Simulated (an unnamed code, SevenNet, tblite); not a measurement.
Ladder of methods for the cohesive energy of fluorite SrCl2

Reference value: 4.28 ± 0.03 eV/atom (worked out here from tabulated enthalpies at 298 K, brought to a static lattice with a Debye model, atoms in their spin–orbit ground levels; inputs from the CRC Handbook).

Problem. What do GFN1-xTB, SevenNet-l3i5, PBE, B3LYP (VWN-RPA form), Hartree–Fock give, and how far is each from the reference?

Solution. 
```
level (code)                   value (eV/atom)  cell (Å³/atom)  error (eV/atom)
-----------------------------  ---------------  --------------  ---------------
GFN1-xTB (tblite)                         4.72           22.90            +0.44
SevenNet-l3i5                             3.68           29.13            -0.60
PBE (unnamed code)                              4.03           29.09            -0.25
B3LYP (VWN-RPA form) (unnamed code)             3.88           29.73            -0.40
Hartree–Fock (unnamed code)                     3.45           31.37            -0.83
```

Leaving aside GFN1-xTB (doubt noted below), SevenNet-l3i5 (doubt noted below): Of the ranked levels PBE (-0.25 eV/atom) comes nearest. Farthest off among them: Hartree–Fock (-0.83 eV/atom).

Free atoms are spin-polarised, in the lowest state found; at levels without +SOC their spin–orbit coupling is left out.  GFN1-xTB: the free atoms are run in the same model without spin. GFN1-xTB: the method was fitted mainly to molecules, and its cell here is far smaller than at all the other levels. GFN1-xTB: the run uses a supercell at the zone centre in place of a k mesh. SevenNet-l3i5: free atoms can lie outside what these potentials were trained on. Hartree–Fock: the cell is over a tenth larger than the published one (the structure is still fluorite; the level leaves out electron correlation, and with it dispersion, which would draw the ions closer). Each level is taken at its own relaxed cell. Cutoffs and k meshes differ between the levels. The unnamed code's density-functional and Hartree–Fock values are scalar-relativistic unless marked +SOC, with PAW data made under PBE.

Machine-learned potentials (SevenNet-l3i5) are trained on DFT data: a solid inside that data is no test of them.

Differences are worked out from the printed values.

The unnamed code is an electronic-structure program.
